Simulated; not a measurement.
Molecule: CHO, charge 0, multiplicity 2. It need not be the lowest isomer of its formula. 
Coordinates optimised at B3LYP-D3(BJ)/def2-TZVP:
```xyz
3

C     -0.0532    -0.0464    -0.5816
O     -0.0624     0.0024     0.5892
H      0.8184     0.2590    -1.2239
```
Charge 0, spin multiplicity 2.

Basis-set convergence of Hartree-Fock and CCSD(T) correlation energies (hartree) with the program. Correlated levels leave the core frozen unless marked. Open shells are spin-unrestricted. Spin-orbit coupling is left out. Non-relativistic.

```tsv
basis	functions	E(HF)	E(corr, CCSD(T))
cc-pVDZ	33	-113.25918	-0.31646
cc-pVTZ	74	-113.29288	-0.39104
cc-pVQZ	140	-113.30180	-0.41597
```

Extrapolating the two largest sets (X = 3 and 4) as X^-3: E(corr) = (64·(-0.41597) - 27·(-0.39104))/37 = -0.4342 Eh, an estimate of the basis-set limit. The largest set recovers 95.8 % of it, the smallest 72.9 %.
